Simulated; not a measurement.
input.yaml

```yaml
crystal:
  periodic: [false, false, false]
  atoms:
    - { symbol: F, position_ang: [1.46987, 0.00583, -1.21365] }
    - { symbol: C, position_ang: [0.21308, -0.4323, -0.90132] }
    - { symbol: C, position_ang: [-0.39805, -0.19681, 0.22362] }
    - { symbol: S, position_ang: [-1.95974, -0.27929, 0.84842] }
    - { symbol: H, position_ang: [-0.23671, -0.93862, -1.74367] }
    - { symbol: H, position_ang: [-1.61435, -0.90226, 1.98867] }
magnetization:
  spin_polarized: true
  initial_magnetization: 1
basis:
  gaussian: { orbitals: cc-pVDZ }
hamiltonian:
  xc: blyp
  dispersion: d4
relax:
  f_tol: 0.015
  max_steps: 40
```

Launched with:

```bash
$ dft run input.yaml --threads 1 --pin off --max-ram 2048MiB --backend cpu --events-out ev --progress --plain --runs-dir out
```

Hardware: 1 thread of Arm Neoverse V2, with other jobs on the host.

Question: Roughly how long does this run take, and how much memory?

Answer: 25 s, with a peak of 0.15 GiB, for 8 ionic steps.
